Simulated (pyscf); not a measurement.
**Routes from HS–Zn–SH (SMILES [SH][Zn][SH]) + H₂O (SMILES O)**

Candidate steps break at most two bonds and form at most two. Each was searched with GFN2-xTB (tblite) first. Single points on ωB97X-D3(BJ)/def2-SVP structures (PySCF, gas phase). Energies: ωB97M-D3(BJ)/def2-TZVP, kJ/mol, from the separated reactants, singlet surface.

```csv
products,type,ΔE‡,ΔE,ΔG‡ 298 K,ΔG‡ 900 K,ν‡ (cm⁻¹)
H₂S + HO–Zn–SH,four-centre exchange,39.8,+57.0,–,–,566i
HO–SH + HS–ZnH,four-centre exchange,424.1,+218.3,448.5,529.0,1603i
```

A dash marks a saddle under its separated products in electronic energy, for which no free-energy barrier is listed. Entropy favours the separated products, so this order alone doesn't tell whether the saddle or their escape limits the rate. Row 1: On the reactant side the descent ends in an adduct with a O–Zn contact, 55.5 kJ/mol under the separated species and 89.8 kJ/mol under the saddle at ωB97X-D3(BJ)/def2-TZVP. On the product side the descent ends in an adduct with a S–Zn contact, 48.4 kJ/mol under the separated species and 19.1 kJ/mol under the saddle at ωB97X-D3(BJ)/def2-TZVP. Row 2: On the reactant side the descent ends in an adduct with a O–Zn contact (not fully relaxed), 55.5 kJ/mol under the separated species and 493.6 kJ/mol under the saddle at ωB97X-D3(BJ)/def2-TZVP. On the product side the descent ends in an adduct with a S–Zn contact, 42.2 kJ/mol under the separated species and 250.6 kJ/mol under the saddle at ωB97X-D3(BJ)/def2-TZVP. 

Plain bond fissions and candidates not yet searched are not listed, and one of them may be faster. Each barrier is that of the saddle found; lower ones may exist. One closed-shell reference is unstable to symmetry breaking; treat the single-reference values with care. Elements up to Kr have no core potential and no relativistic terms here.
